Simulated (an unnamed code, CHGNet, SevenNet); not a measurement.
# Volume per atom of 2H MoSe₂ at several levels of theory

No measured value is used here.

```tsv
level (code)	value (Å³/atom)
CHGNet 0.3.0 (CHGNet)	28.68
SevenNet-0 (SevenNet)	23.49
SevenNet-l3i5 (SevenNet)	23.51
LDA (unnamed code)	19.40
PBE (unnamed code)	24.18
PBEsol (unnamed code)	[?]
PBE-D3(BJ) (unnamed code)	19.73
PBE-D4 (unnamed code)	[?]
rVV10 (unnamed code)	[?]
HSE06 (unnamed code)	22.71
```

Q: Complete the blanks.

A: 
- PBEsol (unnamed code), value (Å³/atom): 20.25
- PBE-D4 (unnamed code), value (Å³/atom): 19.89
- rVV10 (unnamed code), value (Å³/atom): 21.33

CHGNet 0.3.0: the cell moved over 20 % in volume from its start. LDA, PBE, PBEsol, HSE06: the cell comes from a level without a dispersion term, which matters for the spacing of layers, chains or molecules. Cutoffs and k meshes differ between the levels. The unnamed code's density-functional and Hartree–Fock values are scalar-relativistic unless marked +SOC, with PAW data made under PBE.

Machine-learned potentials (CHGNet 0.3.0, SevenNet-0, SevenNet-l3i5) are trained on DFT data, which may include these solids.
